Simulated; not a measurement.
System: zinc-blende HgS (metastable phase). Method: Hartree–Fock (PAW).

Settings: plane-wave cutoff 460 eV, 8×8×8 k mesh, Fermi–Dirac smearing 0.01 eV, scalar-relativistic PAW data made under PBE.

On both sides of the equilibrium volume: at 27.132 Å³/atom the pressure is 1.55 GPa and the direct gap at Γ 6.315 eV; at 28.523 Å³/atom they are -1.35 GPa and 6.175 eV. The fitted bulk modulus is 58.0 GPa.

Q: Work out the volume deformation potential of this gap and its pressure coefficient, in two ways.

A: a_V = dE_g/d ln V = (6.175 − 6.315)/ln(28.523/27.132) = -2.80 eV. Since dP = −B d ln V, dE_g/dP = −a_V/B = 48 meV/GPa. Straight from the pressures: (6.315 − 6.175)/(1.55 − (-1.35)) = 48 meV/GPa. At this level and over this range the gap at Γ widens under pressure.

Spin–orbit coupling is not included.

Note: the cell is over a tenth larger than the published one by volume, as is usual for Hartree–Fock, which leaves out the electron correlation that helps to bind the crystal.
